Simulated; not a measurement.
For antifluorite Na₂Se, PBEsol (PAW) gives:

| Property | Value |
|---|---|
| lattice constant a | 6.772 Å |
| bulk modulus B0 | 25.2 GPa |
| cohesive energy | 2.82 eV/atom |
| band gap at the measured cell | 1.94 eV |
| enthalpy of formation | -1.044 eV/atom |

Q: What does r²SCAN (PAW) give for the same quantities?

A: 
- lattice constant a: 6.783 Å (increases by 0.2 %)
- bulk modulus: 26.2 GPa (grows by 4.0 %)
- cohesive energy: 2.83 eV/atom (is nearly the same)
- band gap at the measured cell: 2.61 eV (grows by 0.67 eV)
- formation enthalpy: -1.265 eV/atom (moves by -0.221 eV/atom)

Changes are worked out from the printed values.

Unless a cell is named, each level is at its own relaxed cell (PBEsol 25.88, r²SCAN 26.00 Å³/atom).

Spin–orbit coupling is included only where a level's name says +SOC; with heavier elements it mostly lowers gaps and can invert bands. Density-functional gaps are differences of (generalised) Kohn–Sham levels.

Caveats: an element that serves as reference has a cell well above its measured volume (r²SCAN). The program's density-functional and Hartree–Fock values are scalar-relativistic unless marked +SOC, with PAW data made under PBE.
